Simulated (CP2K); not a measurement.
**C3H6Cl2 (2,2-dichloropropane): GFN2-xTB**

What is the energy difference between two shapes of C3H6Cl2 (2,2-dichloropropane) at GFN2-xTB? 

Program for the calculation: CP2K 2026.2.

## 1. Starting point

C3H6Cl2: 11 atoms, total charge 0, spin state singlet. SMILES: `CC(C)(Cl)Cl`. The shape is that of a GFN2-xTB optimisation.

Bond lengths: C1–C2 1.515 Å, C2–C3 1.515 Å, C2–Cl4 1.793 Å, C2–Cl5 1.795 Å, C1–H6 1.088 Å, C1–H7 1.088 Å, C1–H8 1.087 Å, C3–H9 1.088 Å, C3–H10 1.087 Å, C3–H11 1.088 Å. Some angles: C1–C2–C3 113.6°, C1–C2–Cl4 109.0°, C1–C2–Cl5 108.9°, C3–C2–Cl4 109.0°, C3–C2–Cl5 108.9°, Cl4–C2–Cl5 107.2°, C2–C1–H6 109.7°, C2–C1–H7 109.6°, C2–C1–H8 110.7°, C2–C3–H9 109.7°.

## 2. Energy and gradient at GFN2-xTB

Contents of molecule.xyz:

```xyz
11

C     -1.209060    -0.037550     0.488710
C     -0.059930     0.245020    -0.457550
C      1.279140    -0.251690     0.048930
Cl    -0.406500    -0.522510    -2.040740
Cl     0.043240     2.015610    -0.735870
H     -1.024600     0.448260     1.444240
H     -1.298660    -1.110440     0.644770
H     -2.144090     0.336880     0.079060
H      1.514980     0.230930     0.995280
H      2.067070    -0.026150    -0.665360
H      1.238410    -1.328380     0.198530
```

Contents of cp2k_ase.py:

```python
import numpy as np
from ase.io import read
from ase.calculators.cp2k import CP2K

atoms = read("molecule.xyz")
atoms.set_cell([16.2, 15.3, 15.5])
atoms.center()
cp2k_input = """
&FORCE_EVAL
    METHOD QUICKSTEP
    &DFT
        &QS
            METHOD XTB
            EPS_DEFAULT 1.0E-10
            &XTB
                GFN_TYPE TBLITE
                &TBLITE
                    METHOD GFN2
                &END TBLITE
                CHECK_ATOMIC_CHARGES F
            &END XTB
        &END QS
        ! isolated system
        &POISSON
            PERIODIC NONE
            POISSON_SOLVER ANALYTIC
        &END POISSON
        &SCF
            SCF_GUESS ATOMIC
            EPS_SCF 1.0E-06
            MAX_SCF 150
            ADDED_MOS 8
            &DIAGONALIZATION
                ALGORITHM STANDARD
            &END DIAGONALIZATION
            &MIXING
                METHOD DIRECT_P_MIXING
                ALPHA 0.4
            &END MIXING
            &SMEAR ON
                METHOD FERMI_DIRAC
                ELECTRONIC_TEMPERATURE [K] 300
            &END SMEAR
        &END SCF
        &PRINT
            &MOMENTS
                PERIODIC F
                REFERENCE COM
                MAX_MOMENT 1
            &END MOMENTS
            &MO ON
                ENERGIES T
                OCCUPATION_NUMBERS T
                NDIGITS 6
                &EACH
                    QS_SCF 0
                &END EACH
                ADD_LAST NUMERIC
            &END MO
            &HIRSHFELD OFF
            &END HIRSHFELD
        &END PRINT
    &END DFT
    &SUBSYS
    &END SUBSYS
&END FORCE_EVAL
"""
calc = CP2K(command="cp2k.psmp -s", label="calc", inp=cp2k_input, basis_set=None, basis_set_file=None, potential_file=None, pseudo_potential=None, xc=None, cutoff=None, max_scf=None, charge=None, uks=False,
            force_eval_method=None, print_level="LOW", poisson_solver=None, stress_tensor=False)
atoms.calc = calc
print("E / eV:", round(atoms.get_potential_energy(), 6))
forces = atoms.get_forces()
print(np.array2string(forces, precision=5, suppress_small=True))
print("largest force / (eV/A): %.4f" % np.linalg.norm(forces, axis=1).max())
```

Run with:

```bash
$ OMP_NUM_THREADS=1 python cp2k_ase.py
```

The program printed:

```text
E / eV: -505.954307
[[ 0.00602 -0.00352 -0.00744]
 [ 0.00834  0.00769  0.02338]
 [-0.00682  0.00856  0.01063]
 [-0.00045 -0.00654 -0.01174]
 [ 0.00027 -0.00767  0.00034]
 [ 0.00041  0.00247  0.00175]
 [-0.00197  0.00169 -0.00058]
 [ 0.00546 -0.00103  0.00162]
 [-0.00536 -0.00143 -0.01039]
 [-0.00199  0.00056 -0.00227]
 [-0.00392 -0.0008  -0.00528]]
largest force / (eV/A): 0.0260
```

calc.out:

```text
CP2K| version string:                                       CP2K version 2026.2
 CP2K| Input file name                                                  calc.inp

[... 16 lines left out ...]
 *** WARNING in qs_kind_types.F:2330 :: Information provided in the input ***
[... 65 lines left out ...]
  Step     Update method      Time    Convergence         Total energy    Change
[... 21 lines left out ...]
  Repulsive potential energy:                                   0.13973472762380
[... 2 lines left out ...]
  Non-self consistent dispersion energy:                        0.00000697620245
[... 4 lines left out ...]
  Total energy:                                               -18.59347944943366
[... 3 lines left out ...]
 TB_DIPOLE| Ref. Point [Bohr]      15.17214672      14.65911218      13.62410604
[... 2 lines left out ...]
 TB_DIPOLE| Derivative [a.u.]       0.00000000       0.00000000       0.00000000
[... 39 lines left out ...]
 -------------------------------------------------------------------------------
```

Wall time 1.6 s (1 thread of AMD EPYC 7R43 (Zen 3), shared host); peak memory 0.18 GiB.

## 3. The distorted shape, same level

Contents of molecule.xyz:

```xyz
11

C     -1.221703    -0.048470     0.475526
C     -0.051086     0.149747    -0.489212
C      1.208758    -0.275775     0.004787
Cl    -0.438035    -0.492290    -1.976682
Cl    -0.068378     2.052519    -0.773897
H     -0.983541     0.426715     1.435024
H     -1.272356    -1.156696     0.708071
H     -2.174257     0.308206    -0.025617
H      1.500879     0.218119     1.005402
H      2.102885    -0.012591    -0.712456
H      1.175946    -1.295335     0.221163
```

Contents of job.py:

```python
import numpy as np
from ase.io import read
from ase.calculators.cp2k import CP2K

atoms = read("molecule.xyz")
atoms.set_cell([16.3, 15.3, 15.4])
atoms.center()
inp = """
&FORCE_EVAL
 METHOD Quickstep
 &DFT
  CHARGE 0
  MULTIPLICITY 1
  # Quickstep
  &QS
   METHOD XTB
   EPS_DEFAULT 1.0E-10
   &XTB
    GFN_TYPE TBLITE
    &TBLITE
     METHOD GFN2
    &END TBLITE
    CHECK_ATOMIC_CHARGES F
   &END XTB
  &END QS
  &POISSON
   PERIODIC NONE
   POISSON_SOLVER ANALYTIC
  &END POISSON
  &SCF
   SCF_GUESS ATOMIC
   EPS_SCF 1.0E-06
   MAX_SCF 150
   ADDED_MOS 8
   &DIAGONALIZATION
    ALGORITHM STANDARD
   &END DIAGONALIZATION
   &MIXING
    METHOD DIRECT_P_MIXING
    ALPHA 0.4
   &END MIXING
   &SMEAR ON
    METHOD FERMI_DIRAC
    ELECTRONIC_TEMPERATURE [K] 300
   &END SMEAR
  &END SCF
  &PRINT
   &MOMENTS
    PERIODIC F
    REFERENCE COM
    MAX_MOMENT 1
   &END MOMENTS
   &MO ON
    ENERGIES T
    OCCUPATION_NUMBERS T
    NDIGITS 6
    &EACH
     QS_SCF 0
    &END EACH
    ADD_LAST NUMERIC
   &END MO
   &HIRSHFELD OFF
   &END HIRSHFELD
  &END PRINT
 &END DFT
 # structure
 &SUBSYS
 &END SUBSYS
&END FORCE_EVAL
"""
calc = CP2K(command="cp2k.psmp -s", label="qs", inp=inp, basis_set=None, basis_set_file=None, potential_file=None, pseudo_potential=None, xc=None, cutoff=None, max_scf=None, charge=None, uks=False,
            force_eval_method=None, print_level="LOW", poisson_solver=None, stress_tensor=False)
atoms.calc = calc
print("E / eV:", round(atoms.get_potential_energy(), 6))
forces = atoms.get_forces()
print(np.array2string(forces, precision=5, suppress_small=True))
print("largest force / (eV/A): %.4f" % np.linalg.norm(forces, axis=1).max())
```

Run with:

```bash
$ OMP_NUM_THREADS=1 python job.py
```

The program printed:

```text
E / eV: -505.276651
[[-0.22927 -1.05488 -0.06235]
 [-2.68035  2.84401  0.73179]
 [ 4.57988  1.92068  1.17815]
 [-0.3418  -1.02671 -1.98806]
 [ 0.30431 -0.69626  0.2005 ]
 [-0.44618  0.20045 -0.43844]
 [-0.29349  1.08164 -0.4054 ]
 [ 1.10675 -0.43926  1.00276]
 [-0.56359 -0.40332 -1.36911]
 [-1.6441  -0.67668  1.13713]
 [ 0.20786 -1.74966  0.01304]]
largest force / (eV/A): 5.1041
```

qs.out:

```text
CP2K| version string:                                       CP2K version 2026.2
 CP2K| Input file name                                                    qs.inp

[... 16 lines left out ...]
 *** WARNING in qs_kind_types.F:2330 :: Information provided in the input ***
[... 65 lines left out ...]
  Step     Update method      Time    Convergence         Total energy    Change
[... 22 lines left out ...]
  Repulsive potential energy:                                   0.13528705144352
[... 2 lines left out ...]
  Non-self consistent dispersion energy:                        0.00000674475877
[... 4 lines left out ...]
  Total energy:                                               -18.56857605337464
[... 3 lines left out ...]
 TB_DIPOLE| Ref. Point [Bohr]      15.16145026      14.60559294      13.47426595
[... 2 lines left out ...]
 TB_DIPOLE| Derivative [a.u.]       0.00000000       0.00000000       0.00000000
[... 39 lines left out ...]
 -------------------------------------------------------------------------------
```

It took 1.7 s on 1 thread of AMD EPYC 7R43 (Zen 3), shared host; peak memory 0.18 GiB.

## 4. Summary of results

Level: GFN2-xTB.

| quantity | value |
| --- | --- |
| first shape: total energy | -18.59348 Eh |
| first shape: dipole moment (from atomic charges alone) | 3.00 D |
| first shape: HOMO energy | -11.45 eV |
| first shape: LUMO energy | -5.20 eV |
| first shape: HOMO–LUMO gap | 6.25 eV |
| distorted shape: total energy | -18.56858 Eh |
| distorted shape: dipole moment (from atomic charges alone) | 3.27 D |
| distorted shape: HOMO energy | -11.33 eV |
| distorted shape: LUMO energy | -5.95 eV |
| distorted shape: HOMO–LUMO gap | 5.38 eV |
| energy change with the atoms displaced | 0.678 eV |

With the atoms displaced the energy rises by 0.68 eV (15.6 kcal/mol). The dipole (first shape) comes from point charges on the atoms alone, without atomic dipoles, so it is partial. The dipole (distorted shape) comes from point charges on the atoms alone, without atomic dipoles, so it is partial.
